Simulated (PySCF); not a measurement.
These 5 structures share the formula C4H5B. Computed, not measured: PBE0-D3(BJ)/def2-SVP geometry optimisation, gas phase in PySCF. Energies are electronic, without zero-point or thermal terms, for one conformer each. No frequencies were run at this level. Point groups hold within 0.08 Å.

Question: Rank from lowest to highest electronic energy at this level (kcal/mol).
A. `BC(=C)C#C`
B. borole, `B1C=CC=C1`
C. `B/C=C\C#C`
D. `C(=C)C#CB`
E. `[CH:1]#[C:2][BH:3][CH:4]=[CH2:5]` with C2–B3–C4–C5 -1°

Answer: B (0.0), E (20.8), D (24.0), C (34.8), A (35.5).

Neighbours under 2.5 kcal/mol apart (B/C=C\C#C and BC(=C)C#C) can change places with a better method, another conformer or zero-point energy.

```tsv
SMILES	E (Eh)	E rel (kcal/mol)	dipole (D)	point group	A, B, C (MHz)
B1C=CC=C1	-179.86277	0.0	1.01	C2v	9166, 7653, 4171
C#CBC=C	-179.82962	20.8	1.34	Cs	12794, 3196, 2557
BC#CC=C	-179.82446	24.0	2.36	near Cs	35872, 2238, 2106
B/C=C\C#C	-179.80732	34.8	1.40	Cs	12756, 3397, 2683
BC(=C)C#C	-179.80618	35.5	1.17	Cs	10233, 3976, 2864
```

Timing: 5 timed runs behind this (PBE0-D3(BJ)/def2-SVP geometry optimisation; inputs of 10 atoms) took 8.5 to 36 s of wall time each (median 18 s), on one thread (processor not recorded).
